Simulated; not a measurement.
Input file for the program: R-B3LYP/def2-TZVPP on C2H3N (SMILES CC#N).

Input:
```yaml
crystal:
  periodic: [false, false, false]
  atoms:
    - {symbol: C, position_ang: [-0.48847019, 0.00867646, 0.00601181]}
    - {symbol: C, position_ang: [0.96558821, -0.01716290, -0.01190249]}
    - {symbol: N, position_ang: [2.11466828, -0.03756535, -0.02603390]}
    - {symbol: H, position_ang: [-0.88490570, -0.59502166, -0.81066839]}
    - {symbol: H, position_ang: [-0.85956413, -0.39079570, 0.95009407]}
    - {symbol: H, position_ang: [-0.84731644, 1.03186914, -0.10750110]}
basis:
  gaussian:
    orbitals: def2-TZVPP
hamiltonian:
  xc: {name: B3LYP}
scf: {lower_state_search: off}
```

The head of its log:

```
WARN dft: RAYON_NUM_THREADS=2 ignored (pool sized by the plan → 2); use --threads N
Functional definition: B3LYP
these checks for a lower state are left out or cut short: stability, starts, cluster_reference, orbital_swaps, neighbouring_geometries, increment
integrals: 0.03 GiB planned
692 factors; their error is unknown
mean field: 0.39 GiB planned
mean field evaluation 1: about -3607.7192 eV, gradient 5.5e1 eV
mean field evaluation 2: about -3603.1456 eV, gradient 6.9e1 eV
```

What total energy does the run end on?

-132.8113 hartree.
